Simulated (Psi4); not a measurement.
# wB97X/aug-cc-pVDZ run of Si2H6 (disilane)

Aim: the energy change on altering one bond length of Si2H6 (disilane) at wB97X/aug-cc-pVDZ, from 2 runs. 

Program for the calculation: Psi4 1.11.

1 further run of the same task is left out (set aside as unsound or not needed).

### Step 1. The structure to begin with

Si2H6: 8 atoms, total charge 0, spin state singlet. SMILES: `[SiH3][SiH3]`. The shape is that of a PBE0-D4/def2-TZVP optimisation.

Bond lengths: Si1–Si2 2.338 Å, Si1–H3 1.488 Å, Si1–H4 1.488 Å, Si1–H5 1.488 Å, Si2–H6 1.488 Å, Si2–H7 1.488 Å, Si2–H8 1.488 Å. Some angles: Si1–Si2–H6 110.3°, Si1–Si2–H7 110.3°, Si1–Si2–H8 110.3°, Si2–Si1–H3 110.3°, Si2–Si1–H4 110.3°, Si2–Si1–H5 110.3°, H6–Si2–H7 108.7°, H6–Si2–H8 108.7°, H7–Si2–H8 108.7°, H3–Si1–H4 108.7°.

### Step 2. Energy and gradient at wB97X/aug-cc-pVDZ

Input file calc.in:

```
memory 1600 MB

molecule mol {
  0 1
  Si    -0.340500     0.490200    -1.004900
  Si     0.363500    -0.504400     0.991000
  H      0.833900     0.948200    -1.794900
  H     -1.112900    -0.483900    -1.821900
  H     -1.208000     1.664100    -0.717900
  H      1.139000     0.468600     1.806300
  H      1.228100    -1.680500     0.704000
  H     -0.811000    -0.959200     1.782600
  symmetry c1
  no_reorient
  no_com
}

set basis aug-cc-pVDZ
set puream true
set e_convergence 1e-09
set d_convergence 1e-08
set scf_type pk
set dft_radial_points 99
set dft_spherical_points 590

e, wfn = gradient('wb97x', return_wfn=True)
oeprop(wfn, 'MULLIKEN_CHARGES', 'QUADRUPOLE', 'DIPOLE')
```

Command:

```bash
$ psi4 -n 1 calc.in calc.out
```

calc.out:

```text
[...]
  Running in c1 symmetry.
[...]
  Nuclear repulsion =   90.773081159957187
[...]
  Multiplicity = 1
[...]
  Nalpha       = 17
  Nbeta        = 17
[...]
    Number of basis functions: 108
[...]
   @RKS iter   1:  -582.52426199875060   -5.80368e-01   1.64980e-03 ADIIS/DIIS
[...]
   @RKS iter   9:  -582.55661311238953   -5.11591e-12   2.37318e-09 DIIS
[...]
    Orbital Energies [Eh]
    ---------------------
    Doubly Occupied:
       1A    -66.138847     2A    -66.138844     3A     -5.387423
       4A     -5.387398     5A     -3.743254     6A     -3.743089
       7A     -3.743089     8A     -3.743031     9A     -3.743031
      10A     -3.742689    11A     -0.700262    12A     -0.628900
      13A     -0.469784    14A     -0.469777    15A     -0.440190
      16A     -0.440182    17A     -0.392193
[...]
  @RKS Final Energy:  -582.55661311238953
   => Energetics <=
    Nuclear Repulsion Energy =             90.7730811599571865
    One-Electron Energy =                -986.4121021264936644
    Two-Electron Energy =                 345.8232730650912004
    DFT Exchange-Correlation Energy =     -32.7408652109442215
    Empirical Dispersion Energy =           0.0000000000000000
    VV10 Nonlocal Energy =                  0.0000000000000000
    Total Energy =                       -582.5566131123895275
[...]
  -Total Gradient:
     Atom            X                  Y                   Z
    ------   -----------------  -----------------  -----------------
       1       -0.000377949310     0.000510568538    -0.001025456595
       2        0.000358303473    -0.000489502275     0.001048465270
       3       -0.002519838784    -0.000907350033     0.001552211149
       4        0.001600212099     0.002121571261     0.001613747771
       5        0.001796614374    -0.002431747078    -0.000722921469
       6       -0.001607182485    -0.002130278386    -0.001622651288
       7       -0.001784320200     0.002419238656     0.000721992667
       8        0.002534400518     0.000907250073    -0.001565749189
[...]
 Multipole Moments:
 ------------------------------------------------------------------------------------
     Multipole            Electronic (a.u.)      Nuclear  (a.u.)        Total (a.u.)
 ------------------------------------------------------------------------------------
 L = 1.  Multiply by 2.5417464519 to convert [e a0] to [Debye]
 Dipole X            :         -0.7391136            0.7390719           -0.0000417
 Dipole Y            :          0.4564142           -0.4563689            0.0000453
 Dipole Z            :          0.4467806           -0.4467313            0.0000494
 Magnitude           :                                                    0.0000789
 L = 2.  Multiply by 1.3450342976 to convert [e a0^2] to [Debye ang]
 Quadrupole XX       :        -60.2998087           36.8872650          -23.4125437
 Quadrupole XY       :         22.6929179          -22.6292913            0.0636266
[...]
  Mulliken Charges: (a.u.)
   Center  Symbol    Alpha    Beta     Spin     Total
       1    SI     7.50427  7.50427  0.00000 -1.00855
       2    SI     7.50429  7.50429  0.00000 -1.00858
       3     H     0.33192  0.33192  0.00000  0.33616
       4     H     0.33190  0.33190  0.00000  0.33619
       5     H     0.33190  0.33190  0.00000  0.33619
       6     H     0.33189  0.33189  0.00000  0.33623
       7     H     0.33193  0.33193  0.00000  0.33615
       8     H     0.33190  0.33190  0.00000  0.33621
   Total alpha = 17.00000, Total beta = 17.00000, Total charge = -0.00000
[...]
```

It took 49 s on 1 thread of Intel Xeon 6975P-C (Granite Rapids), shared host; peak memory 0.82 GiB.

### Step 3. The distorted shape

Input file input.inp:

```
memory 1.6 GB

molecule {
  0 1
  Si    -0.15163540     0.26081811    -2.06169687
  Si     1.17873179    -1.61870349     1.71000750
  H      2.06765896     1.12631268    -3.55458051
  H     -1.61125986    -1.57996411    -3.60560311
  H     -2.28278916     3.14469324    -1.35663438
  H      2.64421440     0.22000003     3.25070121
  H      2.81258900    -3.84121039     1.16765610
  H     -1.04075155    -2.47815094     3.20591470
  units au
  symmetry c1
}

set {
  basis                aug-cc-pVDZ
  reference            rks
  puream               true
  e_convergence        1e-09
  d_convergence        1e-08
  scf_type             pk
  dft_radial_points    99
  dft_spherical_points 590
}

E, wfn = gradient("wb97x", return_wfn=True)
oeprop(wfn, "DIPOLE", "LOWDIN_CHARGES", "WIBERG_LOWDIN_INDICES", title="WB97X")
```

Command:

```bash
$ psi4 -i input.inp -o input.out -n 1
```

input.out:

```text
[...]
  Running in c1 symmetry.
[...]
  Nuclear repulsion =   89.313734279271912
[...]
  Multiplicity = 1
[...]
  Nalpha       = 17
  Nbeta        = 17
[...]
    Number of basis functions: 108
[...]
   @RKS iter   1:  -582.48427557691139   -6.55282e-01   1.66892e-03 DIIS/ADIIS
[...]
   @RKS iter  10:  -582.52065913869546   -5.34328e-12   2.52375e-09 DIIS
[...]
    Orbital Energies [Eh]
    ---------------------
    Doubly Occupied:
       1A    -66.166731     2A    -66.144428     3A     -5.409704
       4A     -5.392827     5A     -3.766550     6A     -3.765134
       7A     -3.764995     8A     -3.748547     9A     -3.748432
      10A     -3.748385    11A     -0.699672    12A     -0.624036
      13A     -0.475215    14A     -0.463868    15A     -0.445388
      16A     -0.414767    17A     -0.388884
[...]
  @RKS Final Energy:  -582.52065913869546
   => Energetics <=
    Nuclear Repulsion Energy =             89.3137342792719124
    One-Electron Energy =                -983.2290990490000695
    Two-Electron Energy =                 344.0725170588882520
    DFT Exchange-Correlation Energy =     -32.6778114278555023
    Empirical Dispersion Energy =           0.0000000000000000
    VV10 Nonlocal Energy =                  0.0000000000000000
    Total Energy =                       -582.5206591386954642
[...]
  -Total Gradient:
     Atom            X                  Y                   Z
    ------   -----------------  -----------------  -----------------
       1        0.034602656010    -0.046812946567    -0.013264481190
       2        0.001813789239    -0.002424136542    -0.001391799008
       3       -0.000646316304    -0.002877004232     0.001262446075
       4        0.002927779929    -0.000249168236     0.001316681964
       5       -0.037862055301     0.051232225511     0.012546585768
       6       -0.001548150835    -0.002006650044    -0.001108925690
       7       -0.001735847815     0.002335191627     0.001751001306
       8        0.002387792238     0.000883465906    -0.001055774924
[...]
 Multipole Moments:
 ------------------------------------------------------------------------------------
     Multipole            Electronic (a.u.)      Nuclear  (a.u.)        Total (a.u.)
 ------------------------------------------------------------------------------------
 L = 1.  Multiply by 2.5417464519 to convert [e a0] to [Debye]
 Dipole X            :          0.3933258           -0.2199191            0.1734066
 Dipole Y            :         -0.5332264            0.2976243           -0.2356020
 Dipole Z            :         -0.0817124            0.0727008           -0.0090115
 Magnitude           :                                                    0.2926763
[...]
```

Run time: 50 s. Hardware: 1 thread of Intel Xeon 6975P-C (Granite Rapids), shared host; peak memory 0.81 GiB.

### Step 4. Outcome

At wB97X/aug-cc-pVDZ:

| quantity | value |
| --- | --- |
| first shape: total energy | -582.55661 Eh |
| first shape: dipole moment | 0.00 D |
| first shape: HOMO energy | -10.67 eV |
| first shape: LUMO energy | 1.18 eV |
| first shape: HOMO–LUMO gap | 11.85 eV |
| first shape: largest force on an atom | 0.161 eV/Å |
| distorted shape: total energy | -582.52066 Eh |
| distorted shape: dipole moment | 0.74 D |
| distorted shape: HOMO energy | -10.58 eV |
| distorted shape: LUMO energy | 0.87 eV |
| distorted shape: HOMO–LUMO gap | 11.45 eV |
| distorted shape: largest force on an atom | 3.339 eV/Å |
| energy change with the Si1–H5 bond stretched from 1.488 to 1.934 Å | 0.978 eV |

In words: With the Si1–H5 bond stretched from 1.488 to 1.934 Å the energy rises by 0.98 eV (22.6 kcal/mol). The first shape isn't relaxed at this level, so the change isn't measured from a minimum. Mulliken charges (first shape) run from -1.01 on Si2 to +0.34 on H6; in a basis this large or diffuse they mean little.
